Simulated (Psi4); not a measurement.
# HF/def2-SVP run of H2SO4 (sulfuric acid)

What is the vertical ionisation energy of H2SO4 (sulfuric acid) at HF/def2-SVP? 

The calculation is run with Psi4 1.11.

3 further runs of the same task are left out: 3 that didn't finish.

**1. The system as given**

H2SO4 has 7 atoms, charge 0, and is taken as a singlet. As SMILES, `O=S(=O)(O)O`. The shape is that of a PBE0-D4/def2-TZVP optimisation. This is one conformer, not always the lowest.

Bond lengths: O1–S2 1.409 Å, S2–O3 1.426 Å, S2–O4 1.579 Å, S2–O5 1.580 Å, O4–H6 0.966 Å, O5–H7 0.966 Å. Angles: O1–S2–O3 123.8°, O1–S2–O4 106.4°, O1–S2–O5 106.5°, O3–S2–O4 108.0°, O3–S2–O5 107.9°, O4–S2–O5 102.2°, S2–O4–H6 108.8°, S2–O5–H7 108.8°.

**2. Energy and gradient at HF/def2-SVP**

Input file h2o4s.xyz:

```xyz
7
H2O4S
O      0.378560    -1.582120     0.852810
S     -0.025180    -0.469810     0.088090
O     -0.941220    -0.546190    -1.001730
O     -0.574200     0.600630     1.111480
O      1.296500     0.218440    -0.436390
H     -1.246070     1.137720     0.671090
H      1.111610     0.641340    -1.285360
```

Input file job.py:

```python
import psi4

psi4.set_memory(2200000000)
psi4.set_num_threads(1)
psi4.set_output_file('run.log', False)

with open('h2o4s.xyz') as f:
    atoms = ''.join(f.readlines()[2:])
geom = psi4.geometry('0 1\n' + atoms + 'symmetry c1')

psi4.set_options({
    'basis': 'def2-SVP',
    'puream': True,
    'e_convergence': 1e-09,
    'd_convergence': 1e-08,
    'scf_type': 'pk',
})

result, w = psi4.gradient('scf', return_wfn=True)
psi4.oeprop(w, 'DIPOLE', 'WIBERG_LOWDIN_INDICES', 'MULLIKEN_CHARGES', title='SCF')
print('gradient / Eh bohr^-1')
print(result.np.round(6))
print(f'energy = {w.energy():.10f} Eh')
```

Command:

```console
$ python job.py
```

run.log:

```text
[...]
  Running in c1 symmetry.
[...]
  Nuclear repulsion =  290.883803720811159
[...]
  Multiplicity = 1
[...]
  Nalpha       = 25
  Nbeta        = 25
[...]
    Number of basis functions: 84
[...]
   @RHF iter   1:  -697.42205803786646    4.63624e-01   9.55823e-03 ADIIS/DIIS
[...]
   @RHF iter  12:  -697.67890988820636   -4.32010e-12   7.47660e-09 DIIS
[...]
  @RHF Final Energy:  -697.67890988820636
   => Energetics <=
    Nuclear Repulsion Energy =            290.8838037208111587
    One-Electron Energy =               -1539.8630958015614851
    Two-Electron Energy =                 551.3003821925440207
    Total Energy =                       -697.6789098882063627
[...]
  -Total Gradient:
     Atom            X                  Y                   Z
    ------   -----------------  -----------------  -----------------
       1        0.004972719112    -0.006618421583     0.007732894015
       2       -0.006748205747     0.007299455561    -0.010054370812
       3       -0.008199864702    -0.003086177202    -0.009146998757
       4        0.010214410698    -0.004583600606     0.020213553774
       5        0.016596298764    -0.005518542628     0.014998710496
       6       -0.010132760766     0.006735743995    -0.010413224800
       7       -0.006702597360     0.005771542464    -0.013330563918
[...]
 Multipole Moments:
 ------------------------------------------------------------------------------------
     Multipole            Electronic (a.u.)      Nuclear  (a.u.)        Total (a.u.)
 ------------------------------------------------------------------------------------
 L = 1.  Multiply by 2.5417464519 to convert [e a0] to [Debye]
 Dipole X            :         -0.0835175           -0.1575680           -0.2410855
 Dipole Y            :         -0.7445427            2.3189732            1.5744306
 Dipole Z            :          0.0869572           -0.7790709           -0.6921137
 Magnitude           :                                                    1.7366563
[...]
  Mulliken Charges: (a.u.)
   Center  Symbol    Alpha    Beta     Spin     Total
       1     O     4.27882  4.27882  0.00000 -0.55765
       2     S     7.21444  7.21444  0.00000  1.57113
       3     O     4.30662  4.30662  0.00000 -0.61325
       4     O     4.22151  4.22151  0.00000 -0.44303
       5     O     4.22185  4.22185  0.00000 -0.44371
       6     H     0.37843  0.37843  0.00000  0.24314
       7     H     0.37832  0.37832  0.00000  0.24337
   Total alpha = 25.00000, Total beta = 25.00000, Total charge = -0.00000
  Wiberg Bond Indices using Orthogonal Lowdin Orbitals:
[...]
```

The script printed:

```text
gradient / Eh bohr^-1
[[ 0.004973 -0.006618  0.007733]
 [-0.006748  0.007299 -0.010054]
 [-0.0082   -0.003086 -0.009147]
 [ 0.010214 -0.004584  0.020214]
 [ 0.016596 -0.005519  0.014999]
 [-0.010133  0.006736 -0.010413]
 [-0.006703  0.005772 -0.013331]]
energy = -697.6789098882 Eh
```

Run time: 4.5 s. Hardware: 1 thread of Intel Xeon Platinum 8488C (Sapphire Rapids), shared host; peak memory 0.28 GiB.

**3. The doublet cation: a single-point energy at UHF/def2-SVP**

Input file calc.dat:

```
memory 2200 MB

molecule {
  1 2
  O      0.71537472    -2.98977350     1.61157734
  S     -0.04758330    -0.88781223     0.16646597
  O     -1.77864802    -1.03214951    -1.89299535
  O     -1.08508074     1.13502620     2.10039279
  O      2.45002992     0.41279177    -0.82465758
  H     -2.35473103     2.14997921     1.26817630
  H      2.10063846     1.21195695    -2.42897837
  units bohr
  symmetry c1
  no_reorient
  no_com
}

set globals {
  basis                   def2-SVP
  reference               uhf
  puream                  true
  e_convergence           1e-09
  d_convergence           1e-06
  scf_type                pk
  maxiter                 100
  soscf                   true
  soscf_start_convergence 0.001
}

energy_value, wavefunction = energy('scf', return_wfn=True)
oeprop(wavefunction, 'LOWDIN_CHARGES', 'QUADRUPOLE', 'MAYER_INDICES')
```

Command:

```console
$ psi4 -i calc.dat -o calc.out -n 1
```

calc.out:

```text
[...]
  Running in c1 symmetry.
[...]
  Nuclear repulsion =  290.883803957897442
[...]
  Multiplicity = 2
[...]
  Nalpha       = 25
  Nbeta        = 24
[...]
    Number of basis functions: 84
[...]
   @UHF iter   1:  -696.91547443954448    9.70208e-01   9.26898e-03 DIIS/ADIIS
[...]
   @UHF iter  82:  -697.20375147589812   -7.27596e-10   1.81492e-07 SOSCF, nmicro=conv
[...]
   @S^2 Observed:                7.659255880E-01
[...]
    Orbital Energies [Eh]
    ---------------------
    Alpha Occupied:
       1A    -92.524775     2A    -21.130786     3A    -20.908012
       4A    -20.840072     5A    -20.838968     6A     -9.523913
       7A     -7.216002     8A     -7.213889     9A     -7.213352
      10A     -1.951505    11A     -1.773781    12A     -1.664100
      13A     -1.642877    14A     -1.291480    15A     -1.177382
      16A     -1.143581    17A     -1.095549    18A     -0.993043
      19A     -0.953821    20A     -0.894298    21A     -0.880129
      22A     -0.824629    23A     -0.799370    24A     -0.782824
      25A     -0.757482
    Alpha Virtual:
[...]
  @UHF Final Energy:  -697.20375147589812
   => Energetics <=
    Nuclear Repulsion Energy =            290.8838039578974417
    One-Electron Energy =               -1525.6302492994718705
    Two-Electron Energy =                 537.5426938656762559
    Total Energy =                       -697.2037514758981160
  UHF NO Occupations:
  HONO-2 :   23  A 1.9982028
  HONO-1 :   24  A 1.9955749
[...]
 Multipole Moments:
 ------------------------------------------------------------------------------------
     Multipole            Electronic (a.u.)      Nuclear  (a.u.)        Total (a.u.)
 ------------------------------------------------------------------------------------
 L = 1.  Multiply by 2.5417464519 to convert [e a0] to [Debye]
 Dipole X            :         -0.4490817            1.3979817            0.9489000
 Dipole Y            :         32.1941095          -30.6358998            1.5582097
 Dipole Z            :        -10.5191097            9.4571910           -1.0619187
 Magnitude           :                                                    2.1109476
 L = 2.  Multiply by 1.3450342976 to convert [e a0^2] to [Debye ang]
 Quadrupole XX       :       -116.7862482           96.8368396          -19.9494086
 Quadrupole XY       :          5.4787267           -6.0265834           -0.5478567
[...]
```

Run time: 37 s. Hardware: 1 thread of Intel Xeon Platinum 8488C (Sapphire Rapids), shared host; peak memory 0.28 GiB.

**4. Results**

Level: HF/def2-SVP.

| quantity | value |
| --- | --- |
| singlet H2SO4: total energy | -697.67891 Eh |
| singlet H2SO4: dipole moment | 4.41 D |
| singlet H2SO4: HOMO energy | -13.90 eV |
| singlet H2SO4: LUMO energy | 3.68 eV |
| singlet H2SO4: HOMO–LUMO gap | 17.57 eV |
| singlet H2SO4: largest force on an atom | 1.188 eV/Å |
| doublet cation: total energy | -697.20375 Eh |
| doublet cation: HOMO energy (highest over α and β) | -20.33 eV |
| doublet cation: LUMO energy (lowest over α and β) | -10.45 eV |
| doublet cation: ⟨S²⟩ | 0.766 |
| vertical ionisation energy (to the doublet cation) | 12.930 eV |

In words: The vertical ionisation energy comes to 12.93 eV (1248 kJ/mol). The largest force (singlet H2SO4) is 1.19 eV/Å: the shape isn't a stationary point for this species at this level. The negative HOMO energy of the first species, 13.90 eV, lies 0.97 eV above that difference. Mulliken charges (singlet H2SO4) run from -0.61 on O3 to +1.57 on S2; they depend strongly on the basis.
